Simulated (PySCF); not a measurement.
PySCF input:

```python
from pyscf import gto, scf, dft

mol = gto.M(
    atom='''
    S     0.10491123   -0.00079548    0.04460729
    H    -0.32425306    0.99411402   -0.77358955
    H    -0.34497428   -0.99733403   -0.76036906
    H    -1.00935239    0.01594770    0.82024201
    ''',
    basis='def2-tzvpd',
    charge=1,
    spin=0,
    verbose=4,
)

mf = dft.RKS(mol, xc='bp86').density_fit(auxbasis='def2-universal-jkfit')
mf.grids.level = 3
mf.conv_tol = 1e-9
mf.max_cycle = 100
mf.max_memory = 1500
mf.kernel()
if not mf.converged:
    mf = mf.newton()
    mf.kernel(mf.make_rdm1())
mf.analyze()
```

**Question.** Which total energy does the run end on?

**Answer.** -399.72906 Eh (BP86/def2-TZVPD).
